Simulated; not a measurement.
Pulling on the C1–H2 bond in CH3 (SMILES [CH3]) (multiplicity 2 held, fragments rigid). Energies count from the point at 1.079 Å.
Geometry at that point (charge 0, multiplicity 2):
```xyz
4

C      0.00000     0.00000     0.00000
H      1.06914    -0.14559    -0.00232
H     -0.66065    -0.85311     0.00453
H     -0.40850     0.99869    -0.00221
```

Restricted levels (R-, RO-) in cc, def2 and unpolarised 6-31G sets keep to the state of the molecule at rest. Active spaces are followed from a long bond inwards. Curves can end on different states.

Correlated levels freeze the cores.

Programs: an electronic-structure code. Each number belongs to the level named beside it.

Task: Predict the energy at R = 3.453 Å from RO-HF/cc-pVDZ.

Result: 205.8 kcal/mol

Doubts at one or more of the structures used: a restricted determinant that unrestricted orbitals would lower (RO-HF/cc-pVDZ).
